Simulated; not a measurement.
# Li2: ladder of basis sets, by script

How does the energy of Li2 converge with the basis? Wanted for Li2: a ladder of basis sets.

Computed with an electronic-structure code, driven from Python. The levels of theory stand in the script.

## Step 1: The system

Bond lengths: Li1–Li2 2.570 Å.

No structure file is read: the coordinates are typed or built in the script.

## Step 2: Script

Input file run_basis.py:

```python
import dft as az

GEOMETRY = '''
Li    0.00000    0.00000    0.00000
Li    0.00000    0.00000    2.57000
'''

system = az.Crystal.molecule()
for line in GEOMETRY.strip().splitlines():
    symbol, *xyz = line.split()
    system = system.atom(symbol, [float(v) for v in xyz])

job = system.calculation().functional('b3lyp')

energies = {}
for basis in ['cc-pVDZ', 'cc-pVTZ', 'cc-pVQZ']:
    report = job.basis(gaussian=basis).run(threads=1).report
    size = report['n_frozen'] + report['n_occupied'][0] + report['n_virtual'][0]
    energies[basis] = (report['reference_energy_ev'] / 27.211386246, report['free_energy_ev'] / 27.211386246)
    print(f'{basis:14s} {size:4d} orbitals  reference {energies[basis][0]:14.6f} Ha  total {energies[basis][1]:14.6f} Ha')

last = energies['cc-pVQZ'][1]
for basis, (_, total) in energies.items():
    print(f'{basis:14s} lies {27.211386 * (total - last):9.4f} eV above cc-pVQZ')
```

## Step 3: The input behind the calls

The engine receives this input (first run):

```yaml
crystal:
  periodic: [false, false, false]
  atoms:
    - { symbol: Li, position_ang: [0.0, 0.0, 0.0] }
    - { symbol: Li, position_ang: [0.0, 0.0, 2.57] }
basis:
  gaussian:
    orbitals: cc-pVDZ
hamiltonian:
  xc: b3lyp
```

## Step 4: Running it

The run is started by

```
> python run_basis.py
```

The program printed:

```text
cc-pVDZ          28 orbitals  reference     -15.015285 Ha  total     -15.015285 Ha
cc-pVTZ          60 orbitals  reference     -15.016798 Ha  total     -15.016798 Ha
cc-pVQZ         110 orbitals  reference     -15.017384 Ha  total     -15.017384 Ha
cc-pVDZ        lies    0.0571 eV above cc-pVQZ
cc-pVTZ        lies    0.0160 eV above cc-pVQZ
cc-pVQZ        lies    0.0000 eV above cc-pVQZ
```

Wall time 2.6 s (1 thread of Arm Neoverse V2, shared host); peak memory 0.17 GiB.

## Step 5: Inputs of later runs

The engine's inputs for the other runs:

Run 2, against run 1:

```diff
@@ -8 +8 @@
-    orbitals: cc-pVDZ
+    orbitals: cc-pVTZ
```

Run 3, against run 1:

```diff
@@ -8 +8 @@
-    orbitals: cc-pVDZ
+    orbitals: cc-pVQZ
```

## Step 6: The engine's runs

One row for each of the 3 runs:

```csv
run,basis,energy (eV),SCF cycles,CPU time (s)
1,cc-pVDZ,-408.5867,9,0.36
2,cc-pVTZ,-408.6279,12,0.67
3,cc-pVQZ,-408.6438,12,1.2
```

## Step 7: Outcome

| quantity | value |
| --- | --- |
| runs compared | 3 |
| change of the total from set to set | -0.041, -0.016 eV |

Against cc-pVDZ: cc-pVTZ -1.5 mHa and cc-pVQZ -2.1 mHa. The last step alone is -0.59 mHa. The drop along the ladder measures the basis error, and is no property of the molecule. The geometry is a force-field or estimated start, not a minimum of this method, and the last set is no limit. Much of the fall in a total is atomic energy, which cancels in bond and reaction energies. b3lyp holds the VWN-RPA fit, as in Gaussian; the form of ORCA and Turbomole is b3lyp5. The spin state was assumed, and another may lie lower.
